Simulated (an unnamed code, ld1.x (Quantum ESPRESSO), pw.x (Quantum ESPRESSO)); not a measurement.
**aluminium (Al): does the TM potential hold in the solid?**

Al (Z = 13), norm-conserving Troullier–Martins (Kleinman–Bylander form), made with ld1.x (Quantum ESPRESSO) 7.5 (PBE, scalar-relativistic). Core [Ne], reference 3s1.5 3p0 (charge +1.5). Waves: 3p (bound, empty): rc 2.00 bohr; 3s (bound): rc 1.60 bohr. Local part: the s channel. Core correction: none.

Crystal test: bcc Al in pw.x 7.5, no spin, 14³ k-points, Fermi–Dirac smearing 0.01 Ry, cutoffs 45/180 Ry. The reference is all-electron LAPW (unnamed code) with the same functional, mesh and smearing; V0 and B0 come from Birch–Murnaghan fits to the pressures at five volumes. Errors are pseudo minus all-electron; Δ is the rms difference of the E(V) curves that follow from these fits, minima aligned, over ±6 % about the mean V0. Mesh and smearing are coarse, so the numbers serve the comparison and aren't converged zero-temperature values; the lattice is a test structure that the element need not adopt.

All-electron: a0 = 3.237 Å (V0 = 16.96 Å³/atom), B0 = 68.4 GPa.

Q: How far does the potential miss the all-electron equation of state?

A: mean pressure error (GPa): +7.28. The pressure does not cross zero within the volumes sampled, so no fit is given. This is a poor potential for the solid. 

```json
{"V (Å³/atom)": "16.098", "P all-electron (GPa)": "4.02", "P pseudo (GPa)": "12.53"}
{"V (Å³/atom)": "16.521", "P all-electron (GPa)": "1.91", "P pseudo (GPa)": "9.75"}
{"V (Å³/atom)": "16.945", "P all-electron (GPa)": "0.07", "P pseudo (GPa)": "7.29"}
{"V (Å³/atom)": "17.369", "P all-electron (GPa)": "-1.53", "P pseudo (GPa)": "5.13"}
{"V (Å³/atom)": "17.792", "P all-electron (GPa)": "-2.94", "P pseudo (GPa)": "3.21"}
```

Q: At the middle volume, how do free energy and pressure move when the wave cutoff is lowered (ecutrho kept at four times it)?

A:

```json
{"cutoff (Ry)": "20", "shift of F (meV/atom)": "+65.7", "shift of P (GPa)": "-0.96"}
{"cutoff (Ry)": "27", "shift of F (meV/atom)": "+17.9", "shift of P (GPa)": "-0.66"}
{"cutoff (Ry)": "36", "shift of F (meV/atom)": "+1.3", "shift of P (GPa)": "+0.08"}
```

The run at the middle volume (104 k-points, 7 iterations) took about 5.1 s on one core of a shared host (Neoverse-V1, 32 threads, 247 GiB, load 21).
